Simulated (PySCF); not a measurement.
**One shape, several levels: C2H5N (N-methylmethanimine)**

Wanted: a comparison of 6 runs (B3LYP/aug-cc-pVDZ, M06-L/aug-cc-pVDZ, PBE0/aug-cc-pVDZ, SVWN5/aug-cc-pVDZ, revPBE/aug-cc-pVDZ, CCSD(T)/aug-cc-pVDZ) of C2H5N (N-methylmethanimine). 

Program for the calculation: PySCF 2.14.0.

### 1 Starting point

C2H5N: 8 atoms, total charge 0, spin state singlet. As SMILES, `C=NC`. The coordinates come from a PBE0-D4/def2-TZVP relaxation.

Bond lengths: C1–N2 1.257 Å, N2–C3 1.439 Å, C1–H4 1.100 Å, C1–H5 1.090 Å, C3–H6 1.100 Å, C3–H7 1.093 Å, C3–H8 1.093 Å. Angles: C1–N2–C3 117.9°, N2–C1–H4 123.2°, N2–C1–H5 119.4°, N2–C3–H6 113.7°, N2–C3–H7 109.0°, N2–C3–H8 109.1°, H4–C1–H5 117.3°, H6–C3–H7 109.1°, H6–C3–H8 109.1°, H7–C3–H8 106.7°.

### 2 The energy at B3LYP/aug-cc-pVDZ (run 1)

Contents of calc.py:

```python
from pyscf import gto, dft

mol = gto.Mole()
mol.atom = '''
C     -0.710300     0.748600    -0.789300
N      0.446000     0.313400    -0.558400
C      0.623700    -0.564000     0.568100
H     -1.585200     0.492200    -0.173900
H     -0.872600     1.413800    -1.636900
H     -0.302900    -0.759200     1.127700
H      1.036200    -1.514100     0.218000
H      1.365100    -0.130600     1.244700
'''
mol.verbose = 3
mol.basis = 'aug-cc-pvdz'
mol.charge = 0
mol.max_memory = 1860
mol.build()

calc0 = dft.RKS(mol, xc='b3lyp')
calc0.conv_tol = 1e-10
calc0.grids.level = 5
calc0.kernel()
if not calc0.converged:
    calc0 = calc0.newton().run(calc0.mo_coeff, calc0.mo_occ)

e_final = calc0.e_tot
print('E = %.10f Eh' % e_final)
```

On the command line:

```console
$ OMP_NUM_THREADS=1 python calc.py
```

The program printed:

```text
converged SCF energy = -133.958575704331
E = -133.9585757043 Eh
```

Wall time 22 s (1 thread of Arm Neoverse V1, shared host); peak memory 0.6 GiB.

### 3 A single-point energy at M06-L/aug-cc-pVDZ (run 2)

Contents of job.py:

```python
from pyscf import gto, dft

molecule = gto.M(
    atom=[
    ('C', (-0.710300, 0.748600, -0.789300)),
    ('N', (0.446000, 0.313400, -0.558400)),
    ('C', (0.623700, -0.564000, 0.568100)),
    ('H', (-1.585200, 0.492200, -0.173900)),
    ('H', (-0.872600, 1.413800, -1.636900)),
    ('H', (-0.302900, -0.759200, 1.127700)),
    ('H', (1.036200, -1.514100, 0.218000)),
    ('H', (1.365100, -0.130600, 1.244700)),
],
    max_memory=1860,
    basis='aug-cc-pvdz',
    verbose=3,
    charge=0,
)

mf = dft.RKS(molecule)
mf.xc = 'm06-l'
mf.grids.level = 5
mf.conv_tol = 1e-10
mf.kernel()
if not mf.converged:
    mf = mf.newton().run(mf.mo_coeff, mf.mo_occ)

etot = mf.e_tot
print(f'total energy: {etot:.8f} hartree')
```

On the command line:

```console
$ OMP_NUM_THREADS=1 python job.py
```

The program printed:

```text
converged SCF energy = -133.93337716042
total energy: -133.93337716 hartree
```

It took 53 s on 1 thread of Arm Neoverse V1, shared host; peak memory 0.66 GiB.

Runs 3 to 5 aren't shown in full; the table further down has their settings and results.

### 4 The energy at CCSD(T)/aug-cc-pVDZ (run 6)

Contents of calc.py:

```python
# C=NC
from pyscf import gto, cc

system = gto.M(
    atom='''
C     -1.342272     1.414649    -1.491561
N      0.842818     0.592240    -1.055223
C      1.178622    -1.065806     1.073553
H     -2.995594     0.930123    -0.328623
H     -1.648975     2.671695    -3.093293
H     -0.572398    -1.434680     2.131044
H      1.958134    -2.861234     0.411960
H      2.579665    -0.246798     2.352142
''',
    spin=0,
    max_memory=1860,
    basis='aug-cc-pvdz',
    unit='bohr',
    verbose=4,
    charge=0,
)

calc0 = system.RHF()
calc0.conv_tol = 1e-10
calc0.kernel()
if not calc0.converged:
    calc0 = calc0.newton().run(calc0.mo_coeff, calc0.mo_occ)

mycc = cc.CCSD(calc0, frozen=3)
mycc.kernel()
e_t = mycc.ccsd_t()
e_final = mycc.e_tot + e_t
print(f'total energy: {e_final:.8f} hartree')
```

On the command line:

```console
$ OMP_NUM_THREADS=1 python calc.py
```

The program printed:

```text
PySCF version 2.14.0

[... 64 lines left out ...]
converged SCF energy = -133.080392021369
[... 12 lines left out ...]
Init t2, MP2 energy = -133.542032767363  E_corr(MP2) -0.461640745994306
[... 13 lines left out ...]
CCSD converged
[... 2 lines left out ...]
total energy: -133.59451223 hartree
```

It took 78 s on 1 thread of Arm Neoverse V1, shared host; peak memory 1.4 GiB.

### 5 The series

```
run                level  integration grid  frozen core orbitals  energy (Eh)  dipole moment (D) of the reference  HOMO energy (eV)  LUMO energy (eV)  wall time
  1    B3LYP/aug-cc-pVDZ                 5                     –  -133.958576                                1.51             -7.16             -0.71       22 s
  2    M06-L/aug-cc-pVDZ                 5                     –  -133.933377                                1.42             -6.13             -1.14       53 s
  3     PBE0/aug-cc-pVDZ                 5                     –  -133.791236                                1.52             -7.37             -0.43       22 s
  4    SVWN5/aug-cc-pVDZ                 5                     –  -132.747806                                1.45             -5.96             -1.72       15 s
  5   revPBE/aug-cc-pVDZ                 5                     –  -133.918212                                1.40             -5.87             -1.44       20 s
  6  CCSD(T)/aug-cc-pVDZ                 –                     3  -133.594512                                1.74            -11.11              0.98       78 s
```

### 6 Results

```
                                          quantity          value
                               run 6: total energy  -133.59451 Eh
       run 6: dipole moment (Hartree–Fock density)         1.74 D
        run 6: HOMO energy (Hartree–Fock orbitals)      -11.11 eV
        run 6: LUMO energy (Hartree–Fock orbitals)        0.98 eV
      run 6: HOMO–LUMO gap (Hartree–Fock orbitals)       12.09 eV
run 6: correlation energy (3 core orbitals frozen)     -514.1 mEh
                             run 6: (T) correction     -18.05 mEh
                              run 6: T1 diagnostic          0.012
```

**Reading.** Over runs 1, 2, 3, 4, 5 the dipole moment (its size) runs from 1.40 D (revPBE/aug-cc-pVDZ) to 1.52 D (PBE0/aug-cc-pVDZ). Over runs 1, 2, 3, 4, 5 the HOMO–LUMO gap runs from 4.24 eV (SVWN5/aug-cc-pVDZ) to 6.94 eV (PBE0/aug-cc-pVDZ). Totals of different functionals can't be ranked against each other. All runs together took 3.5 min, the longest 78 s.
